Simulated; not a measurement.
System: NH, charge 0, singlet. This singlet is an excited state, 1.9 eV above the triplet at CCSD(T)/cc-pV5Z. NH (SMILES [NH]).
B3LYP-D3(BJ)/def2-TZVP minimum from the program:
```
N
H 1 1.0398
```
Charge 0, spin multiplicity 1.

Total energies in cc-pVQZ, 6 correlated electrons, 1 frozen orbitals. Radicals and triplets start from unrestricted determinants; spin-orbit coupling is neglected. Cores are frozen in correlated methods. No relativity. The restricted determinant of HN ([NH], singlet) is unstable towards broken spin symmetry in at least one set run.

| method | program | energy (Eh) | minus CCSDT(Q) (mEh) |
|---|---|---|---|
| HF | unnamed code | -54.87867 | 218.03 |
| MP2 | unnamed code | -55.04920 | 47.50 |
| CCSD | unnamed code | -55.07577 | 20.93 |
| CCSD(T) | unnamed code | -55.08515 | 11.55 |
| CCSDT(Q) | unnamed code | -55.09670 | 0.00 |

Rough core times of the program's runs on a shared machine: CCSD(T) under 20 s, CCSDT(Q) 60 s.
